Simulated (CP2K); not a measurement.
# r2SCAN/TZV2P-MOLOPT-SCAN-GTH (core potential) run of SiH3F (SMILES F[SiH3]), part 2 of 2

CP2K 2026.2. The steps go on from the part before.

## (3) The distorted shape, same level

Contents of job.inp:

```
&FORCE_EVAL
   METHOD QS
   &DFT
      BASIS_SET_FILE_NAME BASIS_MOLOPT_UZH
      POTENTIAL_FILE_NAME POTENTIAL_UZH
      CHARGE 0
      MULTIPLICITY 1
      &QS
         METHOD GPW
         EPS_DEFAULT 1.0E-10
      &END QS
      &MGRID
         CUTOFF 550
         REL_CUTOFF 50
         NGRIDS 4
      &END MGRID
      &POISSON
         PERIODIC NONE
         POISSON_SOLVER MULTIPOLE
      &END POISSON
      &SCF
         SCF_GUESS ATOMIC
         EPS_SCF 1.0E-06
         MAX_SCF 30
         &OT ON
            MINIMIZER DIIS
            PRECONDITIONER FULL_ALL
         &END OT
         &OUTER_SCF
            EPS_SCF 1.0E-06
            MAX_SCF 10
         &END OUTER_SCF
      &END SCF
      &XC
         &XC_FUNCTIONAL
            &MGGA_X_R2SCAN
            &END MGGA_X_R2SCAN
            &MGGA_C_R2SCAN
            &END MGGA_C_R2SCAN
         &END XC_FUNCTIONAL
      &END XC
      &PRINT
         &MOMENTS
            PERIODIC F
            REFERENCE COM
            MAX_MOMENT 1
         &END MOMENTS
         &MO_CUBES
            NLUMO 1
            NHOMO -1
            WRITE_CUBE F
         &END MO_CUBES
         &HIRSHFELD OFF
         &END HIRSHFELD
      &END PRINT
   &END DFT
   &SUBSYS
      &CELL
         ABC [angstrom] 9.2 9.4 11
         PERIODIC NONE
      &END CELL
      &COORD
         F     -0.781271     0.370764     2.553632
         Si     0.536629     0.188664     1.664932
         H     -0.367800    -0.192600    -1.443700
         H      1.261929    -1.009936     2.147232
         H      1.373829     1.401364     1.819032
      &END COORD
      &TOPOLOGY
         &CENTER_COORDINATES
         &END CENTER_COORDINATES
      &END TOPOLOGY
      &KIND F
         BASIS_SET TZV2P-MOLOPT-SCAN-GTH-q7
         POTENTIAL GTH-SCAN-q7
      &END KIND
      &KIND Si
         BASIS_SET TZV2P-MOLOPT-SCAN-GTH-q4
         POTENTIAL GTH-SCAN-q4
      &END KIND
      &KIND H
         BASIS_SET TZV2P-MOLOPT-SCAN-GTH-q1
         POTENTIAL GTH-SCAN-q1
      &END KIND
   &END SUBSYS
&END FORCE_EVAL

&GLOBAL
   PROJECT_NAME job
   RUN_TYPE ENERGY
   PRINT_LEVEL MEDIUM
&END GLOBAL
```

Launch:

```
OMP_NUM_THREADS=1 cp2k.psmp job.inp > job.out
```

Output:

```text
CP2K| version string:                                       CP2K version 2026.2
 CP2K| Input file name                                                   job.inp

 GLOBAL| Basis set file name                                    BASIS_MOLOPT_UZH
 GLOBAL| Potential file name                                       POTENTIAL_UZH
 GLOBAL| Coordinate file name                                      __STD_INPUT__
 GLOBAL| Method name                                                        CP2K
 GLOBAL| Project name                                                        job
 GLOBAL| Run type                                                         ENERGY
 GLOBAL| FFT library                                                       FFTW3
 GLOBAL| Diagonalization library                                       ScaLAPACK
 GLOBAL| Global print level                                               MEDIUM
 GLOBAL| Total number of message passing processes                             1
 GLOBAL| Number of threads for this process                                    1
 GLOBAL| CPU model name                                                  UNKNOWN

 CELL| Volume [angstrom^3]:                                           951.280000
 CELL| Vector a [angstrom]:       9.200     0.000     0.000   |a| =     9.200000
 CELL| Vector b [angstrom]:       0.000     9.400     0.000   |b| =     9.400000
 CELL| Vector c [angstrom]:       0.000     0.000    11.000   |c| =    11.000000
 CELL| Angle (b,c), alpha [degree]:                                    90.000000
 CELL| Angle (a,c), beta  [degree]:                                    90.000000
 CELL| Angle (a,b), gamma [degree]:                                    90.000000
 CELL| Numerically orthorhombic:                                             YES
 CELL| Periodicity                                                          NONE

 GENERATE| WARNING:: No connections detected for Hydrogen - Atom Nr:         3 !
 GENERATE|  Preliminary Number of Bonds generated:                             0
 GENERATE|  Achieved consistency in connectivity generation.

 PW_GRID| Information for grid number                                          1
 PW_GRID| Cutoff [a.u.]                                                     26.3
 PW_GRID| spherical cutoff:                                                   NO
 PW_GRID|   Bounds   1              0      49                Points:          50
 PW_GRID|   Bounds   2              0      49                Points:          50
 PW_GRID|   Bounds   3              0      49                Points:          50
 PW_GRID| Volume element (a.u.^3)  0.5136E-01     Volume (a.u.^3)      6419.5557
 PW_GRID| Grid span                                                    HALFSPACE

 DFT| Spin restricted Kohn-Sham (RKS) calculation                            RKS
 DFT| Multiplicity                                                             1
 DFT| Number of spin states                                                    1
 DFT| Charge                                                                   0
 DFT| Self-interaction correction (SIC)                                       NO
 DFT| Cutoffs: density                                              1.000000E-10
 DFT|          gradient                                             1.000000E-10
 DFT|          tau                                                  1.000000E-10
 DFT|          cutoff_smoothing_range                               0.000000E+00
 DFT| XC density smoothing                                                  NONE
 DFT| XC derivatives                                                          PW

 FUNCTIONAL| MGGA_X_R2SCAN:
 FUNCTIONAL| {scale=1.000, spin-unpolarized}
 FUNCTIONAL| MGGA_C_R2SCAN:
 FUNCTIONAL| {scale=1.000, spin-unpolarized}

 QS| Method:                                                                 GPW
 QS| Density plane wave grid type                        NON-SPHERICAL FULLSPACE
 QS| Number of grid levels:                                                    4
 QS| Density cutoff [a.u.]:                                                275.0
 QS| Multi grid cutoff [a.u.]: 1) grid level                               275.0
 QS|                           2) grid level                                91.7
 QS|                           3) grid level                                30.6
 QS|                           4) grid level                                10.2
 QS| Grid level progression factor:                                          3.0
 QS| Relative density cutoff [a.u.]:                                        25.0
 QS| Interaction thresholds: eps_pgf_orb:                                1.0E-05
 QS|                         eps_filter_matrix:                          0.0E+00
 QS|                         eps_core_charge:                            1.0E-12
 QS|                         eps_rho_gspace:                             1.0E-10
 QS|                         eps_rho_rspace:                             1.0E-10
 QS|                         eps_gvg_rspace:                             1.0E-05
 QS|                         eps_ppl:                                    1.0E-02
 QS|                         eps_ppnl:                                   1.0E-07

 ATOMIC KIND INFORMATION

  1. Atomic kind: F                                     Number of atoms:       1

     Orbital Basis Set                                  TZV2P-MOLOPT-SCAN-GTH-q7

[... 144 lines left out ...]
  Step     Update method      Time    Convergence         Total energy    Change
[... 1 line left out ...]
  Decoupling Energy:                                               0.0103029123
[... 1 line left out ...]
  Decoupling Energy:                                               0.0091120366
[... 1 line left out ...]
  Decoupling Energy:                                               0.0127552419
[... 1 line left out ...]
  Decoupling Energy:                                               0.0015199025
[... 1 line left out ...]
  Decoupling Energy:                                               0.0010844426
[... 1 line left out ...]
  Decoupling Energy:                                               0.0015108163
[... 1 line left out ...]
  Decoupling Energy:                                               0.0092047637
[... 1 line left out ...]
  Decoupling Energy:                                               0.0046722332
[... 1 line left out ...]
  Decoupling Energy:                                               0.0029380624
[... 1 line left out ...]
  Decoupling Energy:                                               0.0006070188
[... 1 line left out ...]
  Decoupling Energy:                                               0.0027048438
[... 1 line left out ...]
  Decoupling Energy:                                               0.0029287992
[... 1 line left out ...]
  Decoupling Energy:                                               0.0012749083
[... 1 line left out ...]
  Decoupling Energy:                                               0.0014366221
[... 1 line left out ...]
  Decoupling Energy:                                               0.0013059232
[... 1 line left out ...]
  Decoupling Energy:                                               0.0013185718
[... 1 line left out ...]
  Decoupling Energy:                                               0.0013040996
[... 1 line left out ...]
  Decoupling Energy:                                               0.0013342661
[... 1 line left out ...]
  Decoupling Energy:                                               0.0012912752
[... 1 line left out ...]
  Decoupling Energy:                                               0.0013568147
[... 1 line left out ...]
  Decoupling Energy:                                               0.0014317558
[... 1 line left out ...]
  Decoupling Energy:                                               0.0014754886
[... 1 line left out ...]
  Decoupling Energy:                                               0.0017429208
[... 1 line left out ...]
  Decoupling Energy:                                               0.0016100983
[... 1 line left out ...]
  Decoupling Energy:                                               0.0017565041
[... 1 line left out ...]
  Decoupling Energy:                                               0.0017675382
[... 1 line left out ...]
  Decoupling Energy:                                               0.0018027927
[... 1 line left out ...]
  Decoupling Energy:                                               0.0018263548
[... 1 line left out ...]
  Decoupling Energy:                                               0.0018526968
[... 1 line left out ...]
  Decoupling Energy:                                               0.0019776042
[... 11 lines left out ...]
  Core Hamiltonian energy:                                     21.78761422527355
  Hartree energy:                                              34.59027115554143
  Exchange-correlation energy:                                 -6.81206851389322
[... 1 line left out ...]
  Total energy:                                               -29.62958732439345
[... 1 line left out ...]
  outer SCF iter =    1 RMS gradient =   0.48E-02 energy =        -29.6295873244
[... 12 lines left out ...]
  Step     Update method      Time    Convergence         Total energy    Change
[... 1 line left out ...]
  Decoupling Energy:                                               0.0019011835
[... 1 line left out ...]
  Decoupling Energy:                                               0.0021775135
[... 1 line left out ...]
  Decoupling Energy:                                               0.0018166695
[... 1 line left out ...]
  Decoupling Energy:                                               0.0000404842
[... 1 line left out ...]
  Decoupling Energy:                                               0.0027336452
[... 1 line left out ...]
  Decoupling Energy:                                               0.0019280047
[... 1 line left out ...]
  Decoupling Energy:                                               0.0017183545
     7 OT DIIS     0.15E+00    3.4     0.03462066       -29.7619251787 -1.69E-02
  Decoupling Energy:                                               0.0010872735
     8 OT DIIS     0.15E+00    3.4     0.02390037       -29.7843864128 -2.25E-02
  Decoupling Energy:                                               0.0010752888
     9 OT DIIS     0.15E+00    3.4     0.02374956       -29.7846335065 -2.47E-04
  Decoupling Energy:                                               0.0000670191
    10 OT DIIS     0.15E+00    3.4     0.02509959       -29.7862968175 -1.66E-03
  Decoupling Energy:                                               0.0000779814
    11 OT DIIS     0.15E+00    3.4     0.01985681       -29.7903514344 -4.05E-03
  Decoupling Energy:                                               0.0002980563
    12 OT DIIS     0.15E+00    3.4     0.00107066       -29.7970786993 -6.73E-03
  Decoupling Energy:                                               0.0002589683
    13 OT DIIS     0.15E+00    3.4     0.00144848       -29.7970813125 -2.61E-06
  Decoupling Energy:                                               0.0002968931
    14 OT DIIS     0.15E+00    3.4     0.00135063       -29.7970894928 -8.18E-06
  Decoupling Energy:                                               0.0002747849
    15 OT DIIS     0.15E+00    3.4     0.00005786       -29.7971285704 -3.91E-05
  Decoupling Energy:                                               0.0002760036
    16 OT DIIS     0.15E+00    3.4     0.00005230       -29.7971285932 -2.27E-08
  Decoupling Energy:                                               0.0002750845
    17 OT DIIS     0.15E+00    3.4     0.00000649       -29.7971287311 -1.38E-07
  Decoupling Energy:                                               0.0002750302
    18 OT DIIS     0.15E+00    3.4     0.00000168       -29.7971287374 -6.32E-09
  Decoupling Energy:                                               0.0002750523
    19 OT DIIS     0.15E+00    3.4     0.00000051       -29.7971287316  5.83E-09

  *** SCF run converged in    19 steps ***

  Electronic density on regular grids:        -13.9999999997        0.0000000003
  Core density on regular grids:               13.9999999990       -0.0000000010
  Total charge density on r-space grids:       -0.0000000007
  Total charge density g-space grids:          -0.0000000007

  Overlap energy of the core charge distribution:               0.00000002854447
  Self energy of the core charge distribution:                -79.19540421985968
  Core Hamiltonian energy:                                     21.60337661565033
  Hartree energy:                                              34.57799905960562
  Exchange-correlation energy:                                 -6.78310021554772

  Total energy:                                               -29.79712873160698

  outer SCF iter =    2 RMS gradient =   0.51E-06 energy =        -29.7971287316
  outer SCF loop converged in   2 iterations or   49 steps

 !-----------------------------------------------------------------------------!
                     Mulliken Population Analysis

 #  Atom  Element  Kind  Atomic population                           Net charge
       1     F        1          7.308229                             -0.308229
       2     Si       2          3.506878                              0.493122
       3     H        3          1.111217                             -0.111217
       4     H        3          1.037206                             -0.037206
       5     H        3          1.036471                             -0.036471
 # Total charge                             14.000000                  0.000000

 !-----------------------------------------------------------------------------!

 ELECTRIC/MAGNETIC MOMENTS
  Reference Point [Bohr]              8.22768625      8.98490653     13.03379561
  Charges
    Electronic=    -14.00000000    Core=    14.00000000    Total=     0.00000000
  Dipoles are based on the traditional operator.
  Dipole moment [Debye]
    X=  0.1640245E+01 Y=  0.1236583E+00 Z=  0.1442772E+01  Total=      2.1879872

  Eigenvalues of the occupied subspace spin            1
 ---------------------------------------------
      -1.18123005     -0.54552199     -0.44683210     -0.43783506
      -0.42532070     -0.34715753     -0.22156137
 Fermi Energy [eV] :   -6.028992

  Using OT eigensolver for additional unoccupied orbitals spin            1
  Lowest Eigenvalues of the unoccupied subspace spin            1
 -----------------------------------------------------
 WARNING : did not converge in ot_eigensolver
 number of iterations          299  exceeded maximum
 current gradient / target gradient   2.4566998365919512E-005  /    1.0000000000000001E-005
      -0.16323007

 HOMO - LUMO gap [eV] :    1.587276

 ENERGY| Total FORCE_EVAL ( QS ) energy [hartree]            -29.797128731606982

 MEMORY| Estimated peak process memory [MiB]                                1198

 -------------------------------------------------------------------------------
 ----                             MULTIGRID INFO                            ----
 -------------------------------------------------------------------------------
 count for grid        1:          19777          cutoff [a.u.]          275.00
 count for grid        2:          14114          cutoff [a.u.]           91.67
 count for grid        3:          11622          cutoff [a.u.]           30.56
 count for grid        4:           4510          cutoff [a.u.]           10.19
 total gridlevel count  :          50023

 -------------------------------------------------------------------------------
 -                                                                             -
 -                                T I M I N G                                  -
 -                                                                             -
 -------------------------------------------------------------------------------
 SUBROUTINE                       CALLS  ASD         SELF TIME        TOTAL TIME
                                MAXIMUM       AVERAGE  MAXIMUM  AVERAGE  MAXIMUM
 CP2K                                 1  1.0    0.132    0.132  169.446  169.446
 qs_energies                          1  2.0    0.000    0.000  168.678  168.678
 scf_env_do_scf                       1  3.0    0.000    0.000  166.576  166.576
 scf_env_do_scf_inner_loop           49  4.0    0.004    0.004  160.872  160.872
 qs_ks_update_qs_env                 51  5.0    0.000    0.000  135.955  135.955
 rebuild_ks_matrix                   49  6.0    0.000    0.000  135.952  135.952
 qs_ks_build_kohn_sham_matrix        49  7.0    0.006    0.006  135.952  135.952
 qs_vxc_create                       49  8.0    0.001    0.001  107.430  107.430
 xc_vxc_pw_create                    49  9.0    0.707    0.707  107.429  107.429
 fft_wrap_pw1pw2                   1285 10.0    0.022    0.022   87.198   87.198
 fft_wrap_pw1pw2_280                691 11.4    8.685    8.685   83.694   83.694
 xc_rho_set_and_dset_create          49 10.0    0.500    0.500   78.807   78.807
 xc_functional_eval                  98 11.0    0.001    0.001   62.871   62.871
 libxc_lda_eval                      98 12.0   62.869   62.869   62.870   62.870
 fft3d_s                           1286 12.0   45.460   45.460   45.469   45.469
 -------------------------------------------------------------------------------

 -------------------------------------------------------------------------------
```

Run time: 2.8 min. Hardware: 1 thread of Arm Neoverse V1, shared host; peak memory 1.2 GiB.

## (4) Outcome

This closing draws on all 2 parts.

At r2SCAN/TZV2P-MOLOPT-SCAN-GTH (core potential):

```
                                                          quantity         value
                                         first shape: total energy  -29.96473 Eh
                                        first shape: dipole moment        1.26 D
                                          first shape: HOMO energy      -8.70 eV
                                          first shape: LUMO energy      -0.46 eV
                                        first shape: HOMO–LUMO gap       8.23 eV
                                     distorted shape: total energy  -29.79713 Eh
                                    distorted shape: dipole moment        2.19 D
                                      distorted shape: HOMO energy      -6.03 eV
                                      distorted shape: LUMO energy      -4.44 eV
                                    distorted shape: HOMO–LUMO gap       1.59 eV
energy change with the Si2–H3 bond stretched from 1.482 to 3.260 Å      4.561 eV
```

In words: One bond (distorted shape) is far stretched, which a spin-restricted single reference describes badly; a broken-symmetry solution may lie lower. With the Si2–H3 bond stretched from 1.482 to 3.260 Å the energy rises by 4.56 eV (105 kcal/mol). The first shape isn't relaxed at this level, so the change isn't measured from a minimum. A restricted reference can't describe the breaking bond well at this length.
